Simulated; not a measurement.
I need a polarisability from point charges of H₅OPSi, SMILES [SiH3]OP. Use the DFT code, driven from Python. Level of theory (for the species named): CAM-B3LYP, def2-SVP basis, multiplicity 1.

```
atom    x (Å)    y (Å)    z (Å)
  Si  -0.6126   0.8272  -0.4528
   O   0.7984   0.1680  -0.1019
   P   0.6425  -0.9923   1.0030
   H  -1.5350  -0.1304  -1.0049
   H  -0.4562   1.9003  -1.5263
   H  -1.2516   1.5444   0.7307
   H   2.0771  -1.3064   1.1445
   H   0.4296  -2.0680   0.1518
```

`field_h5opsi.py`
```python
import dft as az
import numpy as np

GEOMETRY = """
Si   -0.61260    0.82720   -0.45280
O     0.79840    0.16800   -0.10190
P     0.64250   -0.99230    1.00300
H    -1.53500   -0.13040   -1.00490
H    -0.45620    1.90030   -1.52630
H    -1.25160    1.54440    0.73070
H     2.07710   -1.30640    1.14450
H     0.42960   -2.06800    0.15180
"""

geometry = az.Crystal.molecule()
for line in GEOMETRY.strip().splitlines():
    symbol, *xyz = line.split()
    geometry = geometry.atom(symbol, [float(v) for v in xyz])

base = geometry.calculation()
base = base.basis(gaussian="def2-SVP")
base = base.functional("cam_b3lyp")
base = base.forces()
centre = np.mean([site.position_ang for site in geometry.cartesian_sites], axis=0)
field = 2 * 14.399645 * 3.0 / 40.0 ** 2


def dipole(axis, sign):
    arm = 40.0 * np.eye(3)[axis]
    pair = [{"charge": sign * 3.0, "position_ang": (centre - arm).tolist()}, {"charge": -sign * 3.0, "position_ang": (centre + arm).tolist()}]
    deck = base.input().set(az.key.basis.gaussian.point_charges, pair)
    return np.array(az.Session.from_dict(deck).plan().execute().report["charge_distribution"]["dipole_moment_e_ang"])


print(f"field {field:.4f} V/A")
alpha = np.array([(dipole(axis, 1) - dipole(axis, -1)) / (2 * field) * 14.399645 for axis in range(3)])
print("polarisability tensor (A^3)")
print(np.array2string(alpha, precision=3, suppress_small=True))
print(f"mean {np.trace(alpha) / 3:.3f} A^3 = {np.trace(alpha) / 3 / 0.14818471:.2f} bohr^3")
```

```console
$ python field_h5opsi.py
field 0.0540 V/A
polarisability tensor (A^3)
[[ 6.551 -0.83   0.756]
 [-0.826  7.375 -0.486]
 [ 0.749 -0.488  6.304]]
mean 6.743 A^3 = 45.51 bohr^3
```

The geometry is a force-field or estimated start, not a minimum of this method, and the basis set is short of its limit. The field of two point charges is only nearly even. Without diffuse functions polarisabilities are unreliable, as a rule too low, and they change with the bond lengths of this unrelaxed start. Wall time of the script: 17 s on 1 thread of Arm Neoverse V1, with other jobs on the host, peak memory 0.22 GiB.
